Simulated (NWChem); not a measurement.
Isomers of C₄H₈, each optimised at PBE0/def2-SVP with NWChem, gas phase unless a solvent is named. Flexible species stand in one conformer each, which need not be the lowest.  Relative energies count from the lowest isomer at each level and are electronic, without zero-point energy, on those geometries.

A: C=CCC
B: C=C(C)C
C: C1CCC1
D: CC1CC1

```csv
quantity,A,B,C,D
"relative energy, M06-2X/def2-TZVP (kcal/mol)",3.7,0.0,8.5,5.8
"relative energy, CAM-B3LYP/def2-TZVP (kcal/mol)",3.6,0.0,9.5,8.8
"dipole (D), PBE0/def2-SVP",0.39,0.59,0.00,0.14
"SMD solvation free energy in water, PBE0/def2-SVP (kcal/mol)",1.5,1.4,1.2,0.7
```
